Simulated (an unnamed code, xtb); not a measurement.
# Relative energy of two structures of H2SSi2

Structure X: a singlet given by its coordinates. Structure Y: a singlet given by its coordinates. Both are isolated molecules in the gas phase, relaxed with PBE0-D3(BJ)/pcseg-1.

X (Å):

```xyz
5

S    -0.0050   -0.6024    0.9724
Si   -0.5146    0.4620   -0.8461
Si   -1.9807   -0.9775    0.2478
H    -0.5096    1.9378   -0.6514
H     0.3406    0.0519   -1.9934
```

Close contacts (Å): S1–Si2 2.17, S1–Si3 2.14, Si2–Si3 2.33, Si2–H4 1.49, Si2–H5 1.49.

Y (Å):

```
atom    x (Å)    y (Å)    z (Å)
   S  -1.0533  -0.6103  -0.3175
  Si   0.9946   0.1301  -0.3468
  Si  -0.6690   0.9001   1.2040
   H   0.9106   0.2426   1.3664
   H   0.3741   1.6755   0.0794
```

Close contacts (Å): S1–Si2 2.18, S1–Si3 2.18, Si2–Si3 2.40, Si2–H4 1.72, Si2–H5 1.72, Si3–H4 1.72, Si3–H5 1.72.

Q: Estimate which is lower in electronic energy at CCSD(T)/def2-TZVPP, and by roughly how much.

A: The CCSD(T)/def2-TZVPP calculation puts structure X lower, by 12.0 kcal/mol.

The same difference at several levels:

```tsv
level	geometry	E(Y) − E(X) (kcal/mol)	departure from the last row (kcal/mol)	job, with rough time for the two
PBE0-D3(BJ)/pcseg-1	PBE0-D3(BJ)/pcseg-1	+13.4	+1.4	optimisation, 23 s
HF/def2-TZVPP	PBE0-D3(BJ)/pcseg-1	+18.9	+6.9	part of the CCSD(T) run
MP2/def2-TZVPP	PBE0-D3(BJ)/pcseg-1	+11.7	−0.3	part of the CCSD(T) run
CCSD(T)/def2-TZVPP	PBE0-D3(BJ)/pcseg-1	+12.0		single point, 25 s
```

The levels shown agree on the order. The largest departure from CCSD(T)/def2-TZVPP is that of HF/def2-TZVPP, 6.9 kcal/mol. Levels run at GFN2-xTB geometries aren't shown.

With harmonic frequencies from PBE0-D3(BJ)/pcseg-1 (ideal gas, rigid rotor, one conformer each, 298.15 K, 1 atm): on the last row, ΔE + ΔZPE = +11.3, ΔH = +11.1, ΔG = +11.7 kcal/mol.

The correlated steps freeze 15 core orbitals. Programs: unnamed code; the last row on 1 thread of Intel(R) Xeon(R) CPU @ 2.60GHz (Ice Lake) on a shared host.

Hardware: 12 timed runs behind this (inputs of 5 atoms), on one thread of Intel Xeon at 2.6 GHz (Ice Lake). The machines were shared, and the unnamed code was a development build.
